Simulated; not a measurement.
Born–Oppenheimer molecular dynamics of CH5B (7 atoms, charge 0, multiplicity 1). It goes on from the last frame of an earlier run, with new velocities.

Computed with an electronic-structure code, RKS r2SCAN/def2-TZVP.

```json
{
  "ensemble": "NVT, Nosé–Hoover chain",
  "time step": "0.5 fs",
  "steps asked": "150",
  "set temperature": "500 K",
  "thermostat": "time constant 300 fs, chain length 3",
  "masses": "H 2.014 u",
  "seed": "813699"
}
```

Frames 0.5 fs apart, positions in Å, forces in eV/Å.

Velocities at 10 fs (Å/ps):

```
B -3.21 -0.05 -4.41
H 1.44 -1.89 12.85
H 14.42 8.45 1.20
C -2.47 2.77 0.88
H 5.48 0.01 -7.22
H 10.05 -16.22 7.28
H 0.53 -6.60 4.31
```

```xyz
7
Properties=species:S:1:pos:R:3:forces:R:3 time_fs=10 energy_less_start_eV=0.192 T=203
B -0.067 0.003 0.000 0.78 -0.29 0.36
H 0.165 -0.487 1.073 -0.35 0.06 -0.06
H 0.765 0.654 -0.483 1.06 0.42 -0.25
C -1.328 -0.029 -0.824 -1.49 0.33 0.77
H -2.191 -0.467 -0.247 0.55 -0.31 -1.45
H -1.553 1.061 -0.715 0.09 -0.12 -0.39
H -1.163 -0.195 -1.921 -0.64 -0.08 1.01
7
Properties=species:S:1:pos:R:3:forces:R:3 time_fs=10.5 energy_less_start_eV=0.174 T=231
B -0.068 0.003 -0.002 1.01 -0.26 0.50
H 0.165 -0.488 1.079 -0.38 0.12 -0.22
H 0.773 0.658 -0.483 0.89 0.30 -0.17
C -1.329 -0.028 -0.824 -1.34 0.08 0.68
H -2.187 -0.467 -0.252 0.45 -0.36 -1.36
H -1.548 1.053 -0.712 0.01 0.17 -0.40
H -1.163 -0.199 -1.918 -0.64 -0.06 0.97
7
Properties=species:S:1:pos:R:3:forces:R:3 time_fs=11 energy_less_start_eV=0.158 T=256
B -0.069 0.003 -0.004 1.24 -0.21 0.61
H 0.166 -0.488 1.085 -0.41 0.18 -0.37
H 0.782 0.663 -0.483 0.70 0.16 -0.10
C -1.331 -0.027 -0.823 -1.15 -0.16 0.59
H -2.184 -0.468 -0.258 0.32 -0.41 -1.25
H -1.543 1.045 -0.709 -0.07 0.47 -0.39
H -1.163 -0.202 -1.914 -0.62 -0.04 0.90
7
Properties=species:S:1:pos:R:3:forces:R:3 time_fs=11.5 energy_less_start_eV=0.145 T=276
B -0.070 0.003 -0.006 1.46 -0.15 0.70
H 0.165 -0.489 1.091 -0.43 0.23 -0.50
H 0.791 0.668 -0.483 0.50 0.03 -0.02
C -1.333 -0.025 -0.823 -0.93 -0.39 0.50
H -2.180 -0.469 -0.266 0.16 -0.48 -1.11
H -1.538 1.038 -0.706 -0.16 0.77 -0.38
H -1.165 -0.205 -1.909 -0.60 -0.02 0.80
7
Properties=species:S:1:pos:R:3:forces:R:3 time_fs=12 energy_less_start_eV=0.136 T=290
B -0.071 0.003 -0.008 1.65 -0.09 0.77
H 0.164 -0.489 1.096 -0.45 0.27 -0.60
H 0.802 0.673 -0.483 0.31 -0.10 0.05
C -1.335 -0.024 -0.822 -0.68 -0.58 0.42
H -2.176 -0.470 -0.274 -0.02 -0.55 -0.95
H -1.533 1.031 -0.704 -0.24 1.06 -0.37
H -1.167 -0.209 -1.903 -0.57 -0.01 0.67
7
Properties=species:S:1:pos:R:3:forces:R:3 time_fs=12.5 energy_less_start_eV=0.130 T=299
B -0.071 0.003 -0.010 1.81 -0.02 0.82
H 0.163 -0.489 1.100 -0.46 0.30 -0.69
H 0.812 0.678 -0.482 0.12 -0.23 0.12
C -1.337 -0.023 -0.821 -0.42 -0.73 0.36
H -2.171 -0.473 -0.284 -0.21 -0.63 -0.77
H -1.529 1.026 -0.703 -0.31 1.31 -0.35
H -1.171 -0.212 -1.896 -0.53 0.00 0.52
7
Properties=species:S:1:pos:R:3:forces:R:3 time_fs=13 energy_less_start_eV=0.127 T=304
B -0.071 0.002 -0.011 1.94 0.04 0.85
H 0.161 -0.489 1.104 -0.46 0.33 -0.76
H 0.823 0.683 -0.482 -0.06 -0.34 0.18
C -1.339 -0.022 -0.820 -0.14 -0.82 0.31
H -2.168 -0.476 -0.295 -0.42 -0.71 -0.58
H -1.525 1.022 -0.701 -0.38 1.51 -0.34
H -1.174 -0.216 -1.889 -0.48 0.00 0.34
7
Properties=species:S:1:pos:R:3:forces:R:3 time_fs=13.5 energy_less_start_eV=0.125 T=307
B -0.071 0.002 -0.012 2.03 0.10 0.86
H 0.158 -0.488 1.107 -0.45 0.34 -0.80
H 0.834 0.687 -0.482 -0.22 -0.45 0.23
C -1.342 -0.021 -0.819 0.12 -0.85 0.29
H -2.164 -0.480 -0.307 -0.62 -0.79 -0.38
H -1.521 1.021 -0.701 -0.43 1.64 -0.33
H -1.178 -0.220 -1.881 -0.43 0.01 0.13
7
Properties=species:S:1:pos:R:3:forces:R:3 time_fs=14 energy_less_start_eV=0.123 T=310
B -0.070 0.002 -0.013 2.08 0.16 0.85
H 0.155 -0.487 1.108 -0.44 0.34 -0.83
H 0.845 0.691 -0.481 -0.36 -0.54 0.27
C -1.344 -0.020 -0.817 0.38 -0.79 0.29
H -2.162 -0.485 -0.319 -0.82 -0.86 -0.19
H -1.518 1.021 -0.700 -0.47 1.68 -0.32
H -1.183 -0.223 -1.873 -0.37 0.00 -0.08
7
Properties=species:S:1:pos:R:3:forces:R:3 time_fs=14.5 energy_less_start_eV=0.118 T=318
B -0.068 0.002 -0.014 2.10 0.22 0.82
H 0.151 -0.485 1.109 -0.42 0.34 -0.83
H 0.855 0.694 -0.480 -0.49 -0.62 0.30
C -1.346 -0.019 -0.816 0.59 -0.67 0.33
H -2.160 -0.491 -0.332 -0.98 -0.92 -0.01
H -1.515 1.023 -0.700 -0.50 1.64 -0.31
H -1.188 -0.226 -1.865 -0.31 0.00 -0.30
7
Properties=species:S:1:pos:R:3:forces:R:3 time_fs=15 energy_less_start_eV=0.111 T=330
B -0.066 0.002 -0.015 2.08 0.27 0.78
H 0.147 -0.483 1.109 -0.39 0.32 -0.81
H 0.864 0.696 -0.478 -0.59 -0.68 0.33
C -1.348 -0.019 -0.815 0.77 -0.49 0.39
H -2.159 -0.498 -0.344 -1.11 -0.94 0.14
H -1.513 1.027 -0.701 -0.51 1.52 -0.32
H -1.194 -0.230 -1.858 -0.24 0.00 -0.52
7
Properties=species:S:1:pos:R:3:forces:R:3 time_fs=15.5 energy_less_start_eV=0.099 T=348
B -0.064 0.002 -0.015 2.02 0.32 0.72
H 0.142 -0.481 1.107 -0.36 0.30 -0.76
H 0.873 0.698 -0.476 -0.67 -0.72 0.34
C -1.350 -0.019 -0.814 0.89 -0.28 0.48
H -2.160 -0.506 -0.356 -1.18 -0.94 0.26
H -1.512 1.033 -0.702 -0.52 1.32 -0.32
H -1.200 -0.233 -1.851 -0.17 0.00 -0.73
```

Of the whole run (75 fs, mean temperature of the second half 379 K): The conserved energy stayed within 0.13 meV per atom of its start (net change -0.052 meV per atom), so the integration is sound. The mean temperature of the second half is 24 % below the set value. A run of 0.075 ps of so small a system gives no equilibrium averages.

Time of the run: 2.6 min on 2 threads of Arm Neoverse V2, on a shared host, peak memory 0.13 GiB.
